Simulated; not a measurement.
Pulling on the C1–F2 bond in CH3F (SMILES CF) (multiplicity 1 held, fragments rigid). Energies count from the point at 1.389 Å.
Geometry at that point (charge 0, multiplicity 1):
```xyz
5

C     -0.62648     0.09106     0.06074
F      0.74205    -0.10786    -0.07194
H     -0.90565    -0.06687     1.10338
H     -0.86463     1.11201    -0.24081
H     -1.14932    -0.62078    -0.57951
```

Signs of static correlation in cc-pVDZ, with CASSCF(6,4), from runs.

```tsv
R (Å)	T1 of restricted CCSD	⟨S²⟩ of UHF	largest double amplitude of restricted CCSD	weight of the CASSCF reference in MRCISD	CASSCF natural occupations
1.111	0.007	0.000	0.028	0.928	2.00 2.00 1.99 0.01
1.250	0.008	0.000	0.029	0.927	2.00 2.00 1.99 0.01
1.389	0.009	0.000	0.037	0.926	2.00 2.00 1.98 0.02
1.528	0.011	0.000	0.066	0.925	2.00 2.00 1.96 0.04
1.667	0.015	0.000	0.059	0.924	2.00 2.00 1.94 0.06
1.876	0.024	[?]	0.146	0.924	2.00 2.00 1.88 0.12
2.084	0.036	0.698	0.209	0.924	2.00 2.00 1.80 0.20
2.431	0.064	0.920	0.339	0.925	2.00 2.00 1.58 0.42
2.779	0.101	0.982	0.525	0.926	2.00 2.00 1.36 0.64
3.195	0.144	1.003	0.800	0.926	2.00 2.00 1.18 0.82
3.751	0.181	1.009	[?]	0.927	2.00 2.00 1.06 0.94
4.446	0.196	1.010	1.268	0.927	2.00 2.00 1.01 0.99
```

Problem. What belongs in the gaps?

Solution. 
- 1.876, ⟨S²⟩ of UHF: 0.296
- 3.751, largest double amplitude of restricted CCSD: 1.104

Doubts at one or more of the structures used: active orbitals that take no part (SC-NEVPT2 on CASSCF(6,4)/cc-pVDZ); a restricted determinant that unrestricted orbitals would lower (R-CCSD(T)/cc-pVDZ); other coupled-cluster roots lie near (R-CCSD(T)/cc-pVDZ); T1 above 0.05 (R-CCSD(T)/cc-pVDZ, U-CCSD(T)/cc-pVDZ); a spin-contaminated determinant (U-CCSD(T)/cc-pVDZ).
